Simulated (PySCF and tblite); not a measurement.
4 constitutional isomers of C4H5N:

```tsv
isomer	SMILES
A	[C-:1]#[N+:2][CH:3]1[CH2:4][CH2:5]1
B	[CH3:1]/[CH:2]=[CH:3]\[C:4]#[N:5]
C	[N:1]#[C:2][CH:3]1[CH2:4][CH2:5]1
D	[CH:1]#[C:2][C@@H:3]1[CH2:4][NH:5]1
```

Measured ¹³C shifts of one of them (ppm against TMS, one entry a carbon; solvent CDCl3; Stadelmann, Balmer, Riniker, Ebert, PCCP 2022): 122.2, 7.1, 7.1, -3.5.

Protocol: conformer search, at most 6 conformers an isomer, GFN2-xTB geometries, energies PBE0/def2-TZVP (IEF-PCM, chloroform) (D3(BJ) added where defined), GIAO shieldings PBE0/pcSseg-1 (IEF-PCM, chloroform), weights at 298.15 K with GFN2-xTB thermal terms. Programs: PySCF with density fitting and tblite.

Computed shifts in falling order:

```tsv
carbon	measured	A	B	C	D
1	122.2	172.5	168.5	131.8	92.4
2	7.1	20.8	124.6	11.0	74.3
3	7.1	13.3	104.1	11.0	30.4
4	-3.5	13.3	23.3	-2.7	18.4
```

Question: Which structure fits the measured spectrum?

Answer: After a straight-line fit of each column to the measured values (slope held to 0.85 to 1.15; an offset alone for few or close values), with errors scored by one-sided Student-t tails (width 2 ppm, 10 degrees of freedom):

| isomer | slope | mean error (ppm) | largest error | P (%) |
| --- | --- | --- | --- | --- |
| A | 1.000 | 14.29 | 28.6 | 0.0 |
| B | 1.000 | 35.36 | 45.6 | 0.0 |
| C | 1.000 | 2.53 | 5.1 | 100.0 |
| D | 1.000 | 25.23 | 50.5 | 0.0 |

The score favours C, which is the compound measured. Its computed assignment: ¹H (against TMS): 1.40 (H3, 1H), 1.13 (H4a/H5a, 2H), 1.07 (H4b/H5b, 2H). ¹³C (against TMS): 131.8 (C2), 11.0 (C4/C5), -2.7 (C3). ¹⁵N (against NH3): 274.5 (N1).

Unscaled ¹⁵N shifts at such levels can be off by tens of ppm; differences between conformers or isomers are more reliable. Shifts are unscaled: against experiment ¹³C can be off by 15 ppm or more and ¹H by 0.8 ppm.


¹⁵N shifts are against a computed isolated NH3 molecule, about 20 ppm from the liquid.

Time and hardware: the calculation behind this (10 atoms in its input) needed 2.2 min of wall time on one thread of Arm Neoverse N1, with a peak memory of 0.75 GiB. The host was shared with other jobs.
